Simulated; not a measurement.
Geometry (Å), basis def2-QZVPP:
```xyz
2

N      0.00000     0.00000    -0.63623
N      0.00000     0.00000     0.63623
```

Output of a run of the program:

```
WARN dft: RAYON_NUM_THREADS=1 ignored (pool sized by the plan → 1); use --threads N
Functional definition: PBE0
integrals: 0.01 GiB planned
342 factors; their error is unknown
mean field: 0.29 GiB planned
mean field evaluation 1: about -2970.4258 eV, gradient 1.1e1 eV
mean field evaluation 2: about -2970.7187 eV, gradient 7.8e0 eV
mean field evaluation 4: about -2970.9586 eV, gradient 6.8e-2 eV
mean field evaluation 8: about -2970.9634 eV, gradient 2.0e-3 eV
mean field evaluation 16: about -2971.0433 eV, gradient 9.8e-1 eV
mean field evaluation 32: about -2971.9181 eV, gradient 2.1e-4 eV
mean field -2971.91805459 eV, -109.2159740677 hartree, gradient 1.2e-5 eV, S^2 2.006459; 3 other end points of the search recorded, 0 dependent functions left out
reference -2971.91807329 eV, -109.2159747551 hartree; 8, 6 occupied and 106, 108 virtual orbitals, 342 factors
Total energy: -2971.91807329 eV, -109.2159747551 hartree
```

**Question.** Write an input that produces this run.

**Answer.** This is not unique; one that fits is 
```yaml
crystal:
  periodic: [false, false, false]
  atoms:
    - {symbol: N, position_ang: [-0.00000000, -0.00000000, -0.63622826]}
    - {symbol: N, position_ang: [0.00000000, 0.00000000, 0.63622826]}
basis:
  gaussian:
    orbitals: def2-QZVPP.json
hamiltonian:
  xc: {name: PBE0}
magnetization: {spin_polarized: true, initial_magnetization: 2}
``` A basis named .json is the Basis Set Exchange file of that set.

Keys are those of the program.
